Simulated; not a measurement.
Born–Oppenheimer molecular dynamics of CH₅FN (8 atoms, charge 0, multiplicity 2). It starts from a rough guess of a transition structure, not a stationary point.

Theory: UKS LDA/6-31G*.

- ensemble: NVE (velocity Verlet)
- time step: 0.5 fs
- steps asked: 150
- starting velocities drawn for: 100 K
- seed: 37796

Frames 1 fs apart, positions in Å, forces in eV/Å.

Velocities at 30.0 fs (Å/ps):

```
H 12.54 -54.30 51.27
N 0.83 1.32 -1.94
C -1.67 -0.06 -2.26
F 0.73 -0.07 0.51
H -3.90 5.52 2.72
H -23.19 9.04 -0.38
H -12.10 12.63 0.40
H 21.22 10.78 -9.64
```

```xyz
8
Properties=species:S:1:pos:R:3:forces:R:3 time_fs=30.0 energy_less_start_eV=-0.322 T=510
H -0.872 -0.350 0.425 0.13 -0.32 0.29
N -0.539 -1.050 1.138 -0.59 0.24 -0.38
C 0.124 0.835 -0.867 -0.56 -0.36 -0.47
F 1.037 1.562 -0.227 -0.08 -0.10 -0.19
H 0.110 -1.635 0.618 0.17 -0.60 -0.48
H 0.106 -0.508 1.700 0.30 0.59 0.69
H 0.476 0.017 -1.532 0.25 0.38 0.31
H -0.822 1.340 -1.154 0.38 0.16 0.22
8
Properties=species:S:1:pos:R:3:forces:R:3 time_fs=31.0 energy_less_start_eV=-0.250 T=417
H -0.861 -0.404 0.475 -1.14 1.75 -1.88
N -0.538 -1.049 1.136 0.32 -1.73 1.61
C 0.122 0.835 -0.869 -0.28 -0.02 -0.09
F 1.037 1.562 -0.226 -0.11 -0.19 -0.23
H 0.107 -1.632 0.619 0.31 -0.67 -0.43
H 0.085 -0.496 1.704 0.47 0.57 0.82
H 0.465 0.031 -1.530 0.45 -0.02 0.05
H -0.800 1.352 -1.163 -0.03 0.31 0.15
8
Properties=species:S:1:pos:R:3:forces:R:3 time_fs=32.0 energy_less_start_eV=-0.063 T=185
H -0.860 -0.441 0.508 -2.32 3.64 -3.89
N -0.537 -1.049 1.136 1.61 -3.51 3.60
C 0.120 0.835 -0.871 -0.03 0.31 0.33
F 1.038 1.561 -0.226 -0.13 -0.27 -0.25
H 0.107 -1.636 0.615 0.28 -0.51 -0.23
H 0.068 -0.479 1.714 0.38 0.31 0.63
H 0.459 0.045 -1.528 0.61 -0.41 -0.23
H -0.777 1.367 -1.170 -0.41 0.45 0.05
8
Properties=species:S:1:pos:R:3:forces:R:3 time_fs=33.0 energy_less_start_eV=-0.126 T=263
H -0.880 -0.444 0.504 -2.09 3.10 -3.38
N -0.535 -1.051 1.137 1.76 -2.90 3.25
C 0.118 0.835 -0.874 0.11 0.55 0.62
F 1.039 1.561 -0.226 -0.14 -0.34 -0.25
H 0.110 -1.644 0.609 0.14 -0.20 0.01
H 0.054 -0.459 1.731 0.15 -0.06 0.22
H 0.458 0.055 -1.528 0.68 -0.64 -0.41
H -0.759 1.385 -1.177 -0.62 0.51 -0.05
8
Properties=species:S:1:pos:R:3:forces:R:3 time_fs=34.0 energy_less_start_eV=-0.319 T=504
H -0.920 -0.419 0.470 -0.65 0.86 -1.04
N -0.532 -1.055 1.141 0.70 -0.66 1.15
C 0.116 0.835 -0.875 0.12 0.64 0.67
F 1.039 1.561 -0.226 -0.14 -0.39 -0.24
H 0.114 -1.655 0.604 0.00 0.14 0.21
H 0.042 -0.440 1.750 -0.06 -0.41 -0.24
H 0.464 0.059 -1.532 0.62 -0.60 -0.41
H -0.746 1.409 -1.184 -0.59 0.41 -0.10
8
Properties=species:S:1:pos:R:3:forces:R:3 time_fs=35.0 energy_less_start_eV=-0.312 T=497
H -0.965 -0.386 0.425 0.69 -0.87 0.84
N -0.528 -1.060 1.145 -0.38 1.04 -0.53
C 0.114 0.836 -0.877 0.02 0.61 0.46
F 1.040 1.560 -0.226 -0.13 -0.42 -0.21
H 0.118 -1.664 0.600 -0.09 0.43 0.35
H 0.029 -0.424 1.766 -0.17 -0.63 -0.59
H 0.476 0.058 -1.540 0.42 -0.32 -0.22
H -0.739 1.437 -1.192 -0.36 0.17 -0.09
8
Properties=species:S:1:pos:R:3:forces:R:3 time_fs=36.0 energy_less_start_eV=-0.164 T=310
H -1.005 -0.360 0.388 1.48 -1.69 1.76
N -0.525 -1.064 1.150 -1.11 1.80 -1.38
C 0.112 0.838 -0.877 -0.10 0.52 0.13
F 1.040 1.559 -0.226 -0.12 -0.44 -0.17
H 0.121 -1.669 0.599 -0.11 0.58 0.39
H 0.015 -0.414 1.777 -0.15 -0.69 -0.75
H 0.491 0.053 -1.550 0.15 0.07 0.06
H -0.735 1.466 -1.201 -0.04 -0.15 -0.05
8
Properties=species:S:1:pos:R:3:forces:R:3 time_fs=37.0 energy_less_start_eV=-0.037 T=149
H -1.031 -0.350 0.367 1.84 -1.98 2.12
N -0.522 -1.067 1.153 -1.63 1.99 -1.77
C 0.110 0.840 -0.878 -0.17 0.45 -0.21
F 1.040 1.558 -0.226 -0.12 -0.44 -0.13
H 0.123 -1.669 0.603 -0.04 0.59 0.35
H -0.001 -0.411 1.781 -0.02 -0.58 -0.69
H 0.509 0.049 -1.559 -0.11 0.41 0.32
H -0.732 1.494 -1.211 0.24 -0.45 0.00
8
Properties=species:S:1:pos:R:3:forces:R:3 time_fs=38.0 energy_less_start_eV=-0.019 T=126
H -1.039 -0.359 0.366 1.87 -1.98 2.15
N -0.521 -1.068 1.155 -2.04 1.87 -1.97
C 0.108 0.842 -0.879 -0.13 0.43 -0.45
F 1.040 1.556 -0.226 -0.11 -0.43 -0.07
H 0.125 -1.663 0.609 0.11 0.45 0.24
H -0.017 -0.413 1.779 0.21 -0.31 -0.42
H 0.525 0.049 -1.565 -0.32 0.63 0.47
H -0.726 1.517 -1.220 0.40 -0.67 0.04
8
Properties=species:S:1:pos:R:3:forces:R:3 time_fs=39.0 energy_less_start_eV=-0.119 T=254
H -1.029 -0.387 0.386 1.59 -1.71 1.88
N -0.521 -1.068 1.156 -2.23 1.47 -1.93
C 0.105 0.845 -0.880 0.01 0.47 -0.55
F 1.041 1.555 -0.227 -0.09 -0.39 -0.01
H 0.128 -1.653 0.618 0.29 0.22 0.09
H -0.030 -0.418 1.772 0.47 0.03 -0.04
H 0.538 0.055 -1.567 -0.44 0.66 0.50
H -0.717 1.534 -1.229 0.41 -0.76 0.05
8
Properties=species:S:1:pos:R:3:forces:R:3 time_fs=40.0 energy_less_start_eV=-0.270 T=444
H -1.005 -0.430 0.423 0.83 -0.94 1.02
N -0.522 -1.067 1.155 -1.88 0.65 -1.30
C 0.103 0.848 -0.882 0.21 0.53 -0.50
F 1.041 1.553 -0.227 -0.08 -0.34 0.05
H 0.134 -1.641 0.628 0.44 -0.02 -0.03
H -0.040 -0.423 1.765 0.66 0.32 0.33
H 0.547 0.067 -1.564 -0.46 0.52 0.40
H -0.703 1.544 -1.238 0.27 -0.72 0.03
8
Properties=species:S:1:pos:R:3:forces:R:3 time_fs=41.0 energy_less_start_eV=-0.305 T=486
H -0.973 -0.483 0.469 -0.61 0.69 -0.88
N -0.525 -1.066 1.154 -0.54 -0.91 0.47
C 0.101 0.851 -0.884 0.42 0.60 -0.29
F 1.041 1.551 -0.227 -0.06 -0.28 0.13
H 0.144 -1.628 0.637 0.49 -0.19 -0.06
H -0.043 -0.425 1.761 0.67 0.40 0.50
H 0.552 0.084 -1.557 -0.38 0.23 0.19
H -0.688 1.547 -1.246 0.00 -0.54 -0.04
```

Of the whole run (75 fs, mean temperature of the second half 307 K): The conserved energy stayed within 0.78 meV per atom of its start (net change -0.41 meV per atom), so the integration is sound. The system heated up, since it started high on the potential surface and ran downhill. A run of 0.075 ps of so small a system gives no equilibrium averages.

Time of the run: 8 min on 1 CPU thread of a shared host.
